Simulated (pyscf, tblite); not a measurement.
`[F][GeH3]` + `[H][H]` -> `[F][GeH]` [singlet] + `[H][H]` + `[H][H]`: energy along the mass-weighted descent from the GFN2-xTB saddle (tblite), relative to the relaxed reactant side, a complex of the molecules.

```
s (amu^1/2 bohr) | E (kcal/mol)
    -3.33 |  0.3
    -3.20 |  0.4
    -3.05 | # 0.5
    -2.87 | # 0.6
    -2.57 | # 1.0
    -2.16 | ## 1.9
   -0.360 | ############################## 24.4
     1.44 | ############### 12.3
     3.06 | ####### 5.9
     3.62 | ###### 4.8
     4.03 | ##### 4.2
     4.36 | ##### 3.8
     4.61 | #### 3.6
     4.86 | #### 3.4
     5.07 | #### 3.2
```

The GFN2-xTB barrier from the reactant side is 26.6 kcal/mol. What does ωB97X-D3(BJ) (PySCF) give from its own reactant-side minimum, in def2-SVP and in def2-TZVP?

68.4 kcal/mol in the double-zeta basis after reoptimising the saddle, and 69.5 kcal/mol in the triple-zeta single point, so the tight-binding barrier lies 42.9 kcal/mol under the latter. The imaginary mode goes from 1225i to 1870i cm⁻¹.
